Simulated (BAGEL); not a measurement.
# UHF/3-21G (density fitting with qzvpp-jkfit) run of NH (imidogen)

Aim: the vertical electron affinity of NH (imidogen) at UHF/3-21G (density fitting with qzvpp-jkfit), from 2 runs. 

Program for the calculation: BAGEL 1.2.2.

6 further runs of the same task are left out: 6 set aside as unsound or not needed.

## 1. Starting point

NH: 2 atoms, total charge 0, spin state triplet. As SMILES, `[NH]`. Geometry: the measured bond length.

Bond lengths: N1–H2 1.036 Å.

## 2. The energy at UHF/3-21G (density fitting with qzvpp-jkfit)

job.json

```json
{ "bagel": [

{
  "title": "molecule",
  "basis": "3-21g",
  "df_basis": "qzvpp-jkfit",
  "angstrom": true,
  "geometry": [
    { "atom": "N", "xyz": [       0.000000,       0.000000,       0.000000 ] },
    { "atom": "H", "xyz": [       0.000000,       0.000000,       1.036210 ] }
  ]
},

{
  "title": "uhf",
  "nopen": 2
},

{
  "title": "print",
  "file": "orbitals.molden",
  "orbitals": true
}

]}
```

Command:

```bash
$ BAGEL_NUM_THREADS=1 BAGEL job.json > job.out
```

The log of the run:

```text
* using 1 threads per process

  ===============================================================
  ===============================================================

  *** Geometry ***

  { "atom" : "N", "xyz" : [      0.000000,      0.000000,      0.000000 ] },
  { "atom" : "H", "xyz" : [      0.000000,      0.000000,      1.958153 ] },

  Number of auxiliary basis functions:       95

  Since a DF basis is specified, we compute 2- and 3-index integrals:
    o Being stored without compression. Storage requirement is 0.000 GB

  Number of basis functions:       11
  Number of electrons      :        8

    * METHOD: MOLECULE                             0.01

  *** Open-shell HF ***

  === Nuclear Repulsion ===
     3.5747970727

      * DIIS with orbital gradients will be used.

  === UHF iteration (3-21g) ===
      0        -54.64388192          0.05012061           0.00
      1        -54.65722606          0.00803249           0.00
      2        -54.65861320          0.00388918           0.00
      3        -54.65897285          0.00096100           0.00
      4        -54.65909174          0.00021649           0.00
      5        -54.65912737          0.00005166           0.00
      6        -54.65914190          0.00002142           0.00
      7        -54.65914497          0.00000569           0.00
      8        -54.65914516          0.00000015           0.00
      9        -54.65914516          0.00000004           0.00
     10        -54.65914516          0.00000002           0.00
     11        -54.65914516          0.00000001           0.00
    * SCF iteration converged.

    * S^2 (UHF) is 2.0118

    * Permanent dipole moment:
           (   -0.000000,    -0.000000,    -0.703409) a.u.

    * METHOD: UHF                                  0.03

    * METHOD: PRINT                                0.00

  ===============================================================
```

It took 0.2 s on 1 thread of Arm Neoverse V2, shared host.

## 3. The doublet anion at the same level

calc.json

```json
{ "bagel" : [

{
  "title" : "molecule",
  "basis" : "3-21g",
  "df_basis" : "qzvpp-jkfit",
  "angstrom" : true,
  "geometry" : [
    { "atom" : "N", "xyz" : [       0.000000,       0.000000,       0.000000 ] },
    { "atom" : "H", "xyz" : [       0.000000,       0.000000,       1.036210 ] }
  ]
},

{
  "title" : "uhf",
  "charge" : -1,
  "nopen" : 1
},

{
  "title" : "print",
  "file" : "orbitals.molden",
  "orbitals" : true
}

]}
```

Command:

```bash
$ BAGEL_NUM_THREADS=1 BAGEL calc.json > calc.out
```

The log of the run:

```text
* using 1 threads per process

  ===============================================================
  ===============================================================

  *** Geometry ***

  { "atom" : "N", "xyz" : [      0.000000,      0.000000,      0.000000 ] },
  { "atom" : "H", "xyz" : [      0.000000,      0.000000,      1.958153 ] },

  Number of auxiliary basis functions:       95

  Since a DF basis is specified, we compute 2- and 3-index integrals:
    o Being stored without compression. Storage requirement is 0.000 GB

  Number of basis functions:       11
  Number of electrons      :        8

    * METHOD: MOLECULE                             0.01

  *** Open-shell HF ***

  === Nuclear Repulsion ===
     3.5747970727

      * DIIS with orbital gradients will be used.

  === UHF iteration (3-21g) ===
      0        -54.43160211          0.17221378           0.00
      1        -54.51341456          0.05087074           0.00
      2        -54.52295224          0.02042079           0.00
      3        -54.52425979          0.00242092           0.00
      4        -54.52434911          0.00017521           0.00
      5        -54.52435945          0.00003657           0.00
      6        -54.52436420          0.00001165           0.00
      7        -54.52436612          0.00000560           0.00
      8        -54.52436698          0.00000264           0.00
      9        -54.52436717          0.00000051           0.00
     10        -54.52436717          0.00000009           0.00
     11        -54.52436717          0.00000003           0.00
     12        -54.52436717          0.00000001           0.00
    * SCF iteration converged.

    * S^2 (UHF) is 0.7532

    * Permanent dipole moment:
           (   -0.000000,    -0.000000,    -0.467090) a.u.

    * METHOD: UHF                                  0.03

    * METHOD: PRINT                                0.00

  ===============================================================
```

Run time: 0.2 s. Hardware: 1 thread of Arm Neoverse V2, shared host.

## 4. Results

At UHF/3-21G (density fitting with qzvpp-jkfit):

| quantity | value |
| --- | --- |
| triplet NH: total energy | -54.65915 Eh |
| triplet NH: dipole moment | 1.79 D |
| triplet NH: ⟨S²⟩ | 2.012 |
| doublet anion: total energy | -54.52437 Eh |
| doublet anion: ⟨S²⟩ | 0.753 |
| vertical electron affinity (to the doublet anion) | -3.667 eV |

What this shows: The anion lies 3.67 eV (85 kcal/mol) above the neutral: the electron isn't bound at this level, and such a value depends on the basis. Without diffuse functions anions come out too high. Hartree–Fock misses the correlation that binds many anions.
